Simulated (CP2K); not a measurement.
# Si2H5F (SMILES F[SiH2][SiH3]): a chain of runs, part 2 of 3

CP2K 2026.2. Earlier steps stand in the parts before.

## Step 6: Energy and gradient at GFN1-xTB (run 5)

qs.inp

```
&GLOBAL
 PROJECT qs
 RUN_TYPE ENERGY_FORCE
 PRINT_LEVEL MEDIUM
&END

&FORCE_EVAL
 METHOD Quickstep
 &DFT
  ! Quickstep
  &QS
   METHOD XTB
   EPS_DEFAULT 1.0E-10
   &XTB
    GFN_TYPE 1
    CHECK_ATOMIC_CHARGES F
   &END
  &END
  ! cluster boundary conditions
  &POISSON
   PERIODIC NONE
   POISSON_SOLVER ANALYTIC
  &END
  &SCF
   SCF_GUESS ATOMIC
   EPS_SCF 1.0E-06
   MAX_SCF 80
   ADDED_MOS 2
   &DIAGONALIZATION
    ALGORITHM STANDARD
   &END
   &MIXING
    METHOD BROYDEN_MIXING
    ALPHA 0.2
    NBUFFER 8
   &END
   &SMEAR ON
    METHOD FERMI_DIRAC
    ELECTRONIC_TEMPERATURE [K] 300
   &END
  &END
  ! extra output
  &PRINT
   &MOMENTS
    PERIODIC F
    REFERENCE COM
    MAX_MOMENT 1
   &END
   &MO ON
    ENERGIES T
    OCCUPATION_NUMBERS T
    NDIGITS 6
    &EACH
     QS_SCF 0
    &END
    ADD_LAST NUMERIC
   &END
   &HIRSHFELD OFF
   &END
  &END
 &END
 &SUBSYS
  &CELL
   ABC 13.4 11.7 12
   PERIODIC NONE
  &END
  &COORD
   SCALED T
   F    0.29810944   0.61986675   0.53078225
   Si   0.51300250   0.55063675   0.43298333
   Si   0.60321892   0.44873077   0.56748333
   H    0.49633832   0.48067094   0.33129167
   H    0.56532340   0.65778205   0.40114167
   H    0.61933832   0.51961966   0.66870833
   H    0.70189056   0.41797009   0.51902500
   H    0.54975623   0.34221795   0.59910000
  &END
 &END
 &PRINT
  &FORCES ON
  &END
 &END
&END
```

Run with:

```
$ OMP_NUM_THREADS=1 cp2k.psmp -i qs.inp -o qs.out
```

The program printed:

```text
CP2K| version string:                                       CP2K version 2026.2
 CP2K| Input file name                                                    qs.inp

 GLOBAL| Basis set file name                                           BASIS_SET
 GLOBAL| Potential file name                                           POTENTIAL
 GLOBAL| Coordinate file name                                      __STD_INPUT__
 GLOBAL| Method name                                                        CP2K
 GLOBAL| Project name                                                         qs
 GLOBAL| Run type                                                   ENERGY_FORCE
 GLOBAL| FFT library                                                       FFTW3
 GLOBAL| Diagonalization library                                       ScaLAPACK
 GLOBAL| Global print level                                               MEDIUM
 GLOBAL| Total number of message passing processes                             1
 GLOBAL| Number of threads for this process                                    1
 GLOBAL| CPU model name                                                  UNKNOWN

 CELL| Volume [angstrom^3]:                                          1881.360000
 CELL| Vector a [angstrom]:      13.400     0.000     0.000   |a| =    13.400000
 CELL| Vector b [angstrom]:       0.000    11.700     0.000   |b| =    11.700000
 CELL| Vector c [angstrom]:       0.000     0.000    12.000   |c| =    12.000000
 CELL| Angle (b,c), alpha [degree]:                                    90.000000
 CELL| Angle (a,c), beta  [degree]:                                    90.000000
 CELL| Angle (a,b), gamma [degree]:                                    90.000000
 CELL| Numerically orthorhombic:                                             YES
 CELL| Periodicity                                                          NONE

 GENERATE|  Preliminary Number of Bonds generated:                             0
 GENERATE|  Achieved consistency in connectivity generation.

 xTB| Parameter file                                             xTB1_parameters
 xTB| Basis expansion STO-NG                                                   6
 xTB| Basis expansion STO-NG for Hydrogen                                      4
 xTB| Repulsive pair potential accuracy                               0.1000E-09
 xTB| Repulsive enhancement factor                                      0.000000
 xTB| Halogen interaction potential                                            T
 xTB| Halogen interaction potential cutoff radius                         20.000
 xTB| Nonbonded interactions                                                   F
 xTB| vdW potential type:                                              DFTD3(BJ)
 xTB| D3 Dispersion: Parameter                                         dftd3.dat
 xTB| Huckel constants ks kp kd                        1.850     2.250     2.000
 xTB| Huckel constants ksp k2sh                                  2.080     2.850
 xTB| Mataga-Nishimoto exponent                                            2.000
 xTB| Repulsion potential exponent                                         1.500
 xTB| Coordination number scaling kcn(s) kcn(p) kc     0.006    -0.003    -0.005
 xTB| Electronegativity scaling                                           -0.007
 xTB| Halogen potential scaling kxr kx2                          1.300     0.440
 xTB| SCC mixer:                                                       AUTO
 xTB| tblite accuracy:                                                 1.000E+00
 xTB| tblite SCC mixer damping:                                            0.400
 xTB| tblite SCC mixer iterations:                                           250
 xTB| tblite SCC mixer memory:                                               250
 xTB| tblite SCC mixer solver:                                         GVD
 xTB| tblite SCC mixer omega0:                                         1.000E-02
 xTB| tblite SCC mixer min weight:                                     1.000E+00
 xTB| tblite SCC mixer max weight:                                     1.000E+05
 xTB| tblite SCC mixer weight factor:                                  1.000E-02

 vdW POTENTIAL|                                                   Pair Potential
 vdW POTENTIAL|          DFT-D3 (Version 3.1)
 vdW POTENTIAL|          Potential Form: S. Grimme et al, JCP 132: 154104 (2010)
 vdW POTENTIAL|          BJ Damping: S. Grimme et al, JCC 32: 1456 (2011)
 vdW POTENTIAL|          Cutoff Radius [Bohr]:                             15.00
 vdW POTENTIAL|          s6 Scaling Factor:                               1.0000
 vdW POTENTIAL|          a1 Damping Factor:                               0.6300
 vdW POTENTIAL|          s8 Scaling Factor:                               2.4000
 vdW POTENTIAL|          a2 Damping Factor:                               5.0000
 vdW POTENTIAL|          Cutoff for CN calculation:                   0.1000E-05

 ATOMIC KIND INFORMATION

  1. Atomic kind: F                                     Number of atoms:       1

     Orbital Basis Set                                           Fluorine_STO-6G

       Number of orbital shell sets:                                           2
       Number of orbital shells:                                               2
       Number of primitive Cartesian functions:                               12
       Number of Cartesian basis functions:                                    4
       Number of spherical basis functions:                                    4
       Norm type:                                                              2

[... 106 lines left out ...]
  Step     Update method      Time    Convergence         Total energy    Change
[... 2 lines left out ...]
 *** WARNING in qs_mo_occupation.F:754 :: Fermi-Dirac smearing includes ***
[... 12 lines left out ...]
 *** WARNING in qs_mo_occupation.F:754 :: Fermi-Dirac smearing includes ***
[... 5 lines left out ...]
 *** WARNING in qs_mo_occupation.F:754 :: Fermi-Dirac smearing includes ***
[... 46 lines left out ...]
    56 Broy./Diag. 0.20E+00    0.0     0.00048330       -11.4150404298 -6.69E-06
    57 Broy./Diag. 0.20E+00    0.0     0.00010886       -11.4148383815  2.02E-04
    58 Broy./Diag. 0.20E+00    0.0     0.00111282       -11.4147885338  4.98E-05
    59 Broy./Diag. 0.20E+00    0.0     0.00056993       -11.4144148541  3.74E-04
    60 Broy./Diag. 0.20E+00    0.0     0.00009908       -11.4146189171 -2.04E-04
    61 Broy./Diag. 0.20E+00    0.0     0.00024275       -11.4146375643 -1.86E-05
    62 Broy./Diag. 0.20E+00    0.0     0.00012607       -11.4146225484  1.50E-05
    63 Broy./Diag. 0.20E+00    0.0     0.00015961       -11.4145654530  5.71E-05
    64 Broy./Diag. 0.20E+00    0.0     0.00070369       -11.4146155122 -5.01E-05
    65 Broy./Diag. 0.20E+00    0.0     0.00003665       -11.4149008017 -2.85E-04
    66 Broy./Diag. 0.20E+00    0.0     0.00012340       -11.4149122464 -1.14E-05
    67 Broy./Diag. 0.20E+00    0.0     0.00008703       -11.4149142976 -2.05E-06
    68 Broy./Diag. 0.20E+00    0.0     0.00012127       -11.4148881097  2.62E-05
    69 Broy./Diag. 0.20E+00    0.0     0.00001367       -11.4149260001 -3.79E-05
    70 Broy./Diag. 0.20E+00    0.0     0.00003814       -11.4149236932  2.31E-06
    71 Broy./Diag. 0.20E+00    0.0     0.00009418       -11.4149317044 -8.01E-06
    72 Broy./Diag. 0.20E+00    0.0     0.00017515       -11.4149005508  3.12E-05
    73 Broy./Diag. 0.20E+00    0.0     0.00022455       -11.4149775766 -7.70E-05
    74 Broy./Diag. 0.20E+00    0.0     0.00017185       -11.4150605888 -8.30E-05
    75 Broy./Diag. 0.20E+00    0.0     0.00002827       -11.4149916147  6.90E-05
    76 Broy./Diag. 0.20E+00    0.0     0.00005967       -11.4149873053  4.31E-06
    77 Broy./Diag. 0.20E+00    0.0     0.00005870       -11.4150021679 -1.49E-05
    78 Broy./Diag. 0.20E+00    0.0     0.00003466       -11.4150001868  1.98E-06
    79 Broy./Diag. 0.20E+00    0.0     0.00001351       -11.4149877112  1.25E-05
    80 Broy./Diag. 0.20E+00    0.0     0.00017351       -11.4149897360 -2.02E-06

  Leaving inner SCF loop after reaching    80 steps.

  Core Hamiltonian energy:                                    -11.54213510490209
  Repulsive potential energy:                                   0.04615510377858
  Electronic energy:                                            0.08491584355367
  DFTB3 3rd order energy:                                      -0.00171650025082
  Dispersion energy:                                           -0.00220818811098
  Correction for halogen bonding:                               0.00000000000000
  Electronic entropic energy:                                  -0.00000088662169
  Fermi energy:                                                -0.37489159375066

  Total energy:                                               -11.41498973601527
  Total energy (extrapolated to T->0):                        -11.41498929270442

 *******************************************************************************
 *   ___                                                                       *
 *  /   \                                                                      *
 * [ABORT]                                                                     *
 *  \___/     SCF run NOT converged. To continue the calculation regardless,   *
 *    |             please set the keyword IGNORE_CONVERGENCE_FAILURE.         *
 *  O/|                                                                        *
 * /| |                                                                        *
 * / \                                                            qs_scf.F:702 *
 *******************************************************************************

 ===== Routine Calling Stack =====

            4 scf_env_do_scf
            3 qs_energies
            2 qs_forces
            1 CP2K

Program received signal SIGABRT: Process abort signal.

Backtrace for this error:
#0  0x56b7d937f957 in ???
#1  0x56b7f9c34cac in __pthread_kill_implementation
#2  0x56b7f9bdbfb7 in raise
#3  0x56b7f9bc5d37 in abort
#4  0x56b7d9a52d83 in ???
#5  0x56b7d9a54297 in ???
#6  0x56b7da9299ab in ???
#7  0x56b7da933c7b in ???
#8  0x56b7da7a555b in ???
#9  0x56b7d9634d13 in ???
#10  0x56b7d942a0cf in ???
#11  0x56b7d9d0745f in ???
#12  0x56b7d9d09d0b in ???
#13  0x56b7d9420db3 in ???
#14  0x56b7d941ef13 in ???
#15  0x56b7f9bc6573 in __libc_start_call_main
#16  0x56b7f9bc6657 in __libc_start_main_impl
#17  0x56b7d941f06f in ???
#18  0xffffffffffffffff in ???
```

It took 0.56 s on 1 thread of Arm Neoverse N1, shared host; peak memory 0.15 GiB.

No converged result was reached.

(Continued in part 3 of 3.)
